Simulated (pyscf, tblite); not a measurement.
**Routes from F–Ge:–F [singlet] + ammonia (NH₃)**

Candidate steps break at most two bonds and form at most two. Each was searched with GFN2-xTB (tblite) first. Single points on ωB97X-D3(BJ)/def2-SVP structures (PySCF, gas phase). Correlated levels are frozen-core, on RHF or UHF. ΔMP2 is the change of the MP2 total energy from the triple- to the quadruple-zeta basis. Energies: CCSD(T)/def2-TZVPP + ΔMP2(QZVPP), kcal/mol, from the separated reactants, singlet surface; ΔG‡ with ideal gas, 1 atm, RRHO with modes under 100 cm⁻¹ raised to 100, one conformer, R ln 2 for chiral ones without a mode under 150 cm⁻¹.

```
products                                  type   ΔE‡     ΔE  ΔG‡ 298 K  ΔG‡ 900 K  ν‡ (cm⁻¹)
------------------------  --------------------  ----  -----  ---------  ---------  ---------
HF + H₂N–Ge:–F [singlet]  four-centre exchange   9.6  +11.2          –          –       347i
H₂N–GeH(F)–F                         insertion  45.3  -15.0       52.6       72.0      1505i
```

A dash marks a saddle under its separated products, where this table gives no free-energy barrier. Row 1: On the reactant side the descent ends in an adduct with a Ge–N contact (not fully relaxed), 22.3 kcal/mol under the separated species and 31.5 kcal/mol under the saddle at ωB97X-D3(BJ)/def2-TZVP. On the product side the descent ends in a complex, 7.5 kcal/mol under the separated species and 3.7 kcal/mol under the saddle at ωB97X-D3(BJ)/def2-TZVP. Row 2: On the reactant side the descent ends in an adduct with a Ge–N contact, 22.3 kcal/mol under the separated species and 67.8 kcal/mol under the saddle at ωB97X-D3(BJ)/def2-TZVP. 

Candidates for which no direct saddle was found, with how the search ended (this doesn't prove that none exists):
- HN=Ge(F)–F + H₂: products over 85 kcal/mol up at GFN2-xTB; not searched further

Plain bond fissions and candidates not yet searched are not listed, and one of them may be faster. Each barrier is that of the saddle found; lower ones may exist. The CCSD(T) − MP2 part came from the unnamed code, without density fitting, on the same reference. The frozen core leaves the outer d or s,p core shells of the metals and heavy elements correlated in the MP2 and CC values, and def2-TZVPP describes them poorly, which can shift differences by a few kcal/mol. Elements up to Kr have no core potential and no relativistic terms here.
